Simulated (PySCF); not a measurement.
C$_{2}$F$_{4}$, charge +1, doublet, at a GFN2-xTB geometry of the parent state, the tetrafluoroethylene anion, not relaxed for the cation (a state made from the parent by changing its charge; the spin is typed, not shown lowest).

Here is a job for PySCF.
```python
from pyscf import gto, scf, mp

mol = gto.M(
    atom='''
F    -1.402087   -0.301991    1.136996
C    -0.674389   -0.338601   -0.040561
F    -1.473304    0.401076   -0.995341
C     0.698837   -0.279846    0.066407
F     1.425261   -0.284234   -1.112497
F     1.433831    0.597447    0.953611
''',
    basis='cc-pvdz',
    charge=1,
    spin=1,
    verbose=5,
)

mf = scf.UHF(mol)
mf.kernel()

pt = mp.MP2(mf)
pt.kernel()
print('E(MP2) = %.10f' % pt.e_tot)
```

Q: Predict the SCF-reference HOMO energy from MP2/cc-pVDZ (PySCF).

A: -21.01 eV

Q: What SCF-reference Mulliken (on the basis functions themselves) charges in atom order does MP2/cc-pVDZ give?

A: F1 -0.13, C2 0.75, F3 -0.12, C4 0.75, F5 -0.13, F6 -0.12

Q: What is the computed SCF-reference <S^2> (MP2/cc-pVDZ)?

A: 0.773

Q: What number of basis functions does MP2/cc-pVDZ give?

A: 84

These values belong to the state on which the SCF converged, which isn't shown to be the lowest.
